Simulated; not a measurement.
Coupled-cluster diagnostics for C₅H₅⁻.

Geometry of the singlet (PBE-D4/def2-SVPD):

| atom | x (Å) | y (Å) | z (Å) |
| --- | --- | --- | --- |
| C1 | 0.572 | 0.732 | 0.777 |
| C2 | 0.164 | -0.838 | -0.859 |
| C3 | -0.838 | 0.624 | 0.612 |
| C4 | -1.090 | -0.346 | -0.399 |
| C5 | 1.191 | -0.172 | -0.132 |
| H6 | 1.093 | 1.397 | 1.484 |
| H7 | -2.082 | -0.661 | -0.761 |
| H8 | 2.275 | -0.328 | -0.252 |
| H9 | 0.314 | -1.600 | -1.640 |
| H10 | -1.600 | 1.192 | 1.169 |

Correlated methods freeze 5 core orbitals. The structure comes from a short search, and lower isomers may exist.

Problem. Estimate the CCSD(T) correlation energy, the shares of MP2 and (T), T1 and the reference's ⟨S²⟩ for: charge -1, singlet, own geometry in def2-TZVPD; and the rough time on 4 threads of Intel Xeon on a shared host.

Solution. 
```
                           state       basis  correlation (eV)  MP2 share (%)  (T) share (%)     T1  ⟨S²⟩ (pure)  wall time
charge -1, singlet, own geometry  def2-TZVPD           -24.024           93.0            5.2  0.011  0.00 (0.00)    4.5 min
```
Customary marks for T1 are 0.02 (closed shells), 0.045 (open shells) and about 0.05 (3d metals). T1 stays under 0.02 throughout.
